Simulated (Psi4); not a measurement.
Pair of molecules, SMILES O with SMILES FCl (the first has 3 atoms); geometry from B3LYP-D3(BJ)/def2-TZVP, rigid monomers moved along the line of their centres of mass till O1···Cl5 is 2.82 Å.
(charge 0, multiplicity 1):
```xyz
5

O     -0.329     0.464     0.027
H     -0.715    -0.333    -0.355
H      0.547     0.550    -0.368
F      0.448    -0.582     4.320
Cl     0.144    -0.172     2.730
```

All values below come from SAPT0/jun-cc-pV(D+d)Z run with Psi4.

### Question
Which attractive term is largest, and how does the interaction split up?

### Answer
electrostatics -6.58, exchange 4.61, induction -1.76, dispersion -1.09, total -4.82 kcal/mol; the largest attraction is electrostatics.
